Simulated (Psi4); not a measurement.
# AlH2F (SMILES [H][Al]([H])[F]) at PBE/cc-pVDZ (sweep point 1)

What is the vertical singlet–triplet gap of AlH2F at PBE/cc-pVDZ (sweep point 1)? 

The results are computed with Psi4 1.11.

**1. The system as given**

The species is AlH2F (4 atoms), meant as a singlet with charge 0. As SMILES, `[H][Al]([H])[F]`. Geometry: a GFN2-xTB relaxation, a rough one for these elements and not checked as a minimum.

Bond lengths: Al1–F4 1.642 Å, Al1–H2 1.528 Å, Al1–H3 1.528 Å. Angles: H2–Al1–F4 119.2°, H3–Al1–F4 119.2°, H2–Al1–H3 121.7°.

**2. The energy at PBE/cc-pVDZ (sweep point 1)**

The input, job.inp:

```
memory 1600 MB

molecule {
  Al     0.019600     0.032680     0.000940
  H      1.546910    -0.017870     0.014080
  H     -0.738990     1.358820    -0.019420
  F     -0.827520    -1.373630     0.004400
  symmetry c1
}

set {
  puream               true
  scf_type             pk
  dft_radial_points    99
  dft_spherical_points 590
}

e, wfn = energy('pbe/cc-pVDZ', return_wfn=True)
```

On the command line:

```console
$ psi4 job.inp job.out -n 1
```

job.out:

```text
[...]
  Running in c1 symmetry.
[...]
  Nuclear repulsion =   50.398213572615205
[...]
  Multiplicity = 1
[...]
  Nalpha       = 12
  Nbeta        = 12
[...]
    Number of basis functions: 42
[...]
   @RKS iter   1:  -343.18269213692037   -3.77907e-01   1.13474e-02 DIIS/ADIIS
[...]
   @RKS iter   7:  -343.27266457690575   -3.11232e-07   8.83879e-07 DIIS
[...]
    Orbital Energies [Eh]
    ---------------------
    Doubly Occupied:
       1A    -55.416437     2A    -24.239863     3A     -3.959199
       4A     -2.567271     5A     -2.561271     6A     -2.557442
       7A     -1.044890     8A     -0.408912     9A     -0.345103
      10A     -0.345072    11A     -0.337152    12A     -0.270015
[...]
  @RKS Final Energy:  -343.27266457690575
   => Energetics <=
    Nuclear Repulsion Energy =             50.3982135726152052
    One-Electron Energy =                -578.1517076588909276
    Two-Electron Energy =                 214.1444895939976618
    DFT Exchange-Correlation Energy =     -29.6636600846276686
    Empirical Dispersion Energy =           0.0000000000000000
    VV10 Nonlocal Energy =                  0.0000000000000000
    Total Energy =                       -343.2726645769057541
[...]
 Multipole Moments:
 ------------------------------------------------------------------------------------
     Multipole            Electronic (a.u.)      Nuclear  (a.u.)        Total (a.u.)
 ------------------------------------------------------------------------------------
 L = 1.  Multiply by 2.5417464519 to convert [e a0] to [Debye]
 Dipole X            :         -1.2881172            1.5211152            0.2329981
 Dipole Y            :         -2.1375324            2.5246823            0.3871499
 Dipole Z            :          0.0115030           -0.0100376            0.0014654
 Magnitude           :                                                    0.4518576
[...]
```

Wall time 7.2 s (1 thread of Intel Xeon Platinum 8259CL at 2.50GHz (Skylake/Cascade Lake), shared host); peak memory 0.54 GiB.

**3. The triplet, same level**

The input, calc.in:

```
memory 1.6 GB

molecule system {
  0 3
  Al     0.019600     0.032680     0.000940
  H      1.546910    -0.017870     0.014080
  H     -0.738990     1.358820    -0.019420
  F     -0.827520    -1.373630     0.004400
  symmetry c1
}

set {
  basis                cc-pVDZ
  reference            uks
  puream               true
  scf_type             pk
  dft_radial_points    99
  dft_spherical_points 590
  maxiter              150
}

energy('pbe')
print_variables()
```

On the command line:

```console
$ psi4 -i calc.in -o calc.out -n 1
```

calc.out:

```text
[...]
  Running in c1 symmetry.
[...]
  Nuclear repulsion =   50.398213572615205
[...]
  Multiplicity = 3
[...]
  Nalpha       = 13
  Nbeta        = 11
[...]
    Number of basis functions: 42
[...]
   @UKS iter   1:  -343.00771483519276   -2.02930e-01   1.09078e-02 DIIS/ADIIS
[...]
   @UKS iter  10:  -343.08626974291093   -7.97053e-09   6.54308e-07 DIIS
[...]
   @S^2 Observed:                2.002560853E+00
[...]
    Orbital Energies [Eh]
    ---------------------
    Alpha Occupied:
       1A    -55.422789     2A    -24.266369     3A     -3.969067
       4A     -2.573484     5A     -2.571698     6A     -2.570980
       7A     -1.069827     8A     -0.456039     9A     -0.389696
      10A     -0.386235    11A     -0.362085    12A     -0.350436
      13A     -0.112116
    Alpha Virtual:
      14A     -0.052988    15A     -0.011736    16A      0.059467
      17A      0.108362    18A      0.156304    19A      0.168693
      20A      0.173317    21A      0.216731    22A      0.257747
      23A      0.315180    24A      0.337243    25A      0.412279
[...]
  @UKS Final Energy:  -343.08626974291093
   => Energetics <=
    Nuclear Repulsion Energy =             50.3982135726152052
    One-Electron Energy =                -577.5426080073502817
    Two-Electron Energy =                 213.6324130590856498
    DFT Exchange-Correlation Energy =     -29.5742883672615129
    Empirical Dispersion Energy =           0.0000000000000000
    VV10 Nonlocal Energy =                  0.0000000000000000
    Total Energy =                       -343.0862697429109289
[...]
 Multipole Moments:
 ------------------------------------------------------------------------------------
     Multipole            Electronic (a.u.)      Nuclear  (a.u.)        Total (a.u.)
 ------------------------------------------------------------------------------------
 L = 1.  Multiply by 2.5417464519 to convert [e a0] to [Debye]
 Dipole X            :         -1.1596273            1.5211152            0.3614880
 Dipole Y            :         -1.9252473            2.5246823            0.5994350
 Dipole Z            :          0.0034960           -0.0100376           -0.0065416
 Magnitude           :                                                    0.7000276
[...]
```

Wall time 11 s (1 thread of Intel Xeon Platinum 8259CL at 2.50GHz (Skylake/Cascade Lake), shared host); peak memory 0.55 GiB.

**4. What came out**

Level: PBE/cc-pVDZ (sweep point 1).

| quantity | value |
| --- | --- |
| singlet: total energy | -343.27266 Eh |
| singlet: dipole moment | 1.15 D |
| singlet: HOMO energy | -7.35 eV |
| singlet: LUMO energy | -2.07 eV |
| singlet: HOMO–LUMO gap | 5.28 eV |
| triplet: total energy | -343.08627 Eh |
| triplet: dipole moment | 1.78 D |
| triplet: HOMO energy (highest over α and β) | -3.05 eV |
| triplet: ⟨S²⟩ | 2.003 |
| vertical energy of the triplet above the singlet | 5.072 eV |

What this shows: At this shape the triplet lies 5.07 eV (489 kJ/mol) above the singlet.
